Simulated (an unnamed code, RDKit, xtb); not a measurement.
Molecule: cyclobutene, C₄H₆, net charge 0, singlet state. SMILES: C1=CCC1

Atoms: C1, C2, C3, C4, H5, H6, H7, H8, H9, H10. Bonds: C1-C2, C1-C3, C1-H5, C2-C4, C2-H6, C3-C4, C3-H7, C3-H8, C4-H9, C4-H10.

Optimised bond lengths (Å) and angles (degrees) at several levels: GFN-FF with xtb; MMFF94 with RDKit; UFF with RDKit; GFN1-xTB with xtb; GFN2-xTB with xtb; B3LYP-D3(BJ)/def2-TZVP with the unnamed code.

| coordinate | GFN-FF | MMFF94 | UFF | GFN1-xTB | GFN2-xTB | B3LYP-D3(BJ)/def2-TZVP |
|---|---|---|---|---|---|---|
| C1-C2 | 1.335 | 1.345 | 1.393 | 1.333 | 1.329 | 1.335 |
| C1-C3 | 1.507 | 1.512 | 1.493 | 1.511 | 1.503 | 1.515 |
| C1-H5 | 1.086 | 1.086 | 1.085 | 1.080 | 1.075 | 1.082 |
| C3-C4 | 1.546 | 1.542 | 1.431 | 1.555 | 1.551 | 1.569 |
| C3-H7 | 1.102 | 1.095 | 1.112 | 1.092 | 1.089 | 1.092 |
| C2-C1-C3 | 94.0 | 93.7 | 90.7 | 94.2 | 94.2 | 94.4 |
| C2-C1-H5 | 131.6 | 133.9 | 134.7 | 134.8 | 134.6 | 133.4 |
| C3-C1-H5 | 134.4 | 132.4 | 134.6 | 130.9 | 131.2 | 132.1 |
| C1-C3-C4 | 86.0 | 86.3 | 89.3 | 85.8 | 85.8 | 85.6 |
| C1-C3-H7 | 113.5 | 116.0 | 111.9 | 115.4 | 115.4 | 115.9 |
